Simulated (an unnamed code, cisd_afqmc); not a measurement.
System: CH3NO, charge 0, singlet. CH3NO (SMILES NC=O).
B3LYP-D3(BJ)/def2-TZVP minimum from the unnamed code:
```xyz
6

N     -1.0698     0.1943     0.1075
C      0.2724     0.3136    -0.0479
O      1.0507    -0.6113    -0.0819
H     -1.4767    -0.7220     0.2042
H     -1.6667     1.0020     0.1281
H      0.5920     1.3678    -0.1427
```
Charge 0, spin multiplicity 1.

Atomisation energy term by term, kcal/mol (programs: unnamed code, cisd_afqmc). Radicals and triplets start from unrestricted determinants; spin-orbit coupling is neglected. Correlated methods leave the cores frozen. Rows without X2C or -DK are non-relativistic. AFQMC/CISD: phaseless, guided by CISD from CCSD amplitudes; bars are statistical, one sigma. Outlying blocks are dropped, and bars are widened where a walk drifts. Over all cases where full CI ran beside it in this data, AFQMC minus full CI had a median of +0.1 mEh and passed +0.4 mEh in a tenth of the cases. CBS(X,Y): correlation extrapolated as X^-3, Hartree-Fock from the larger set (Q,5: extrapolated as (X+1)exp(-9√X)). A bracket is a step between two methods taken in the basis named. '+ core + X2C': CCSD(T) terms for core correlation (cc-pwCVTZ) and scalar relativity (cc-pVTZ-DK). Where a partner has so few electrons that a lower coupled-cluster level is exact, that level stands in.

| term | basis | kcal/mol |
|---|---|---|
| Hartree-Fock | CBS(cc-pVQZ,cc-pV5Z) | 377.46 |
| CCSD correlation | CBS(cc-pVQZ,cc-pV5Z) | 175.56 |
| (T) | CBS(cc-pVQZ,cc-pV5Z) | 13.05 |
| CCSDT(Q) - CCSD(T) | cc-pVDZ | 0.88 |
| core correlation | cc-pwCVTZ | 2.19 |
| scalar relativity | X2C, cc-pVTZ-DK | -0.65 |
| minus zero-point energy | B3LYP-D3(BJ)/def2-TZVP, harmonic | -28.41 |
| sum: D0 |  | 540.1 |

The step beyond CCSD(T) by other levels: AFQMC/CISD in cc-pVDZ 1.06 ± 0.19; AFQMC/CISD in cc-pVTZ 0.45 ± 0.32 kcal/mol.
